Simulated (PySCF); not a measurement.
An unknown is described by computed data only.

Elements present: C, F and H. Monoisotopic mass: 94.0594 u.

| Property | Result |
| --- | --- |
| 13C NMR | chemical shifts (computed TMS as zero) by class: 124.2 (1 C), 42.0 (1 C), 21.3 (1 C), 16.4 (1 C) ppm [GIAO PBE0/pcSseg-1] |
| Dipole | 2.33 D [PBE0/pcSseg-1] |
| Rotational structure | rotational constants A, B, C: 7.933, 1.738, 1.523 GHz [GFN2-xTB] |
| 1H NMR | chemical shifts (computed TMS as zero) by class: 6.05 (1 H), 1.71 (2 H), 1.40 (2 H), 1.09 (3 H) ppm [GIAO PBE0/pcSseg-1] |
| NMR, other nuclei | isotropic shieldings of nuclei other than C and H, by class: 308 (2 F) ppm [GIAO PBE0/pcSseg-1] |

Gas-phase values; electronic properties from PySCF, density fitting. Levels stand in brackets. The structure is a single GFN2-xTB conformer in the gas phase; no vibrational or solvent corrections. NMR classes are plain means over equivalent atoms (diastereotopic ones count apart unless rotation or inversion swaps them), as if these changed places fast.

Question: Which formula fits the mass and the elements?

Answer: C4H8F2 (calculated 94.0594). No other formula that holds each of these elements comes within 0.0003 u with a fitting electron parity and a possible valence count.

Question: Propose a structure and show how it fits.

Answer: Numbering: `[CH3:1][CH2:2][CH2:3][CH:4]([F:5])[F:6]`. Its formula, C4H8F2, gives 0 degrees of unsaturation, so no ring and no π bond. 4 carbons fall into 4 classes; from least to most shielded: CHF2 carbon [C4] (124.2 ppm), chain CH2 carbon [C3] (42.0 ppm), chain CH2 carbon [C2] (21.3 ppm), methyl carbon [C1] (16.4 ppm). Hydrogen classes from least to most shielded: 1 H on a CHF2 carbon, C4 (6.05 ppm), 2 H on a chain CH2 carbon, C3 (1.71 ppm), 2 H on a chain CH2 carbon, C2 (1.40 ppm), 3 H on a methyl carbon, C1 (1.09 ppm). The other shieldings belong to: 308 ppm, fluorine of a CF2 group [F5/F6]. The optimised geometry has point group C1 and is an asymmetric top. Structure: CH3CH2CH2CHF2, `CCCC(F)F`. Computed isomers that give other values at the same levels: `CCC(C)(F)F` (rotational constant A: 4.782 GHz; this holds for the one conformer computed); `CC(C)C(F)F` (13C chemical shifts (computed TMS as zero) by class: 124.8 (1 C), 37.5 (1 C), 16.2 (2 C) ppm); `C[C@@H](F)[C@@H](C)F` (13C chemical shifts (computed TMS as zero) by class: 97.2 (2 C), 19.3 (2 C) ppm). The assignments are read from this structure; whether some other isomer fits the data as well wasn't checked.

The values belong to the conformer `[CH3:1][CH2:2][CH2:3][CH:4]([F:5])[F:6]`: C1–C2–C3–C4 180°, C2–C3–C4–F5 64°.

Timing: 4 timed runs behind this (inputs of 14 atoms) took 12 to 29 s of wall time each, on one thread of Arm Neoverse V1 (where recorded). Some hosts were shared with other jobs, which can slow a run.
